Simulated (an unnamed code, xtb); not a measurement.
Homolysis of single bonds, series NC-X. Isolated molecules, 0 K electronic values unless said otherwise. Strings in code marks are SMILES.

Quantity: homolytic bond dissociation enthalpy at 298 K (no spin–orbit term), in kJ/mol. Thermal and zero-point terms are GFN2-xTB rigid-rotor harmonic values (xtb).

Case: C–S bond of `CSC#N`, giving `N#C[S]` and `[CH3]`. Geometry of `N#CSC` (neutral, multiplicity 1, Å):

```xyz
7

C     -0.9616     0.1674    -0.0007
S      0.3038    -0.7341    -0.9616
C      1.6755    -0.3391    -0.0656
N      2.6504    -0.0864     0.5317
H     -0.7522     1.2422    -0.0101
H     -1.0071    -0.2171     1.0235
H     -1.9088    -0.0329    -0.5172
```

What is the computed homolytic bond dissociation enthalpy at 298 K (no spin–orbit term) (frozen-core MP2/cc-pVTZ // PBE-D3(BJ)/def2-TZVP (unnamed code))?

359.2 kJ/mol.
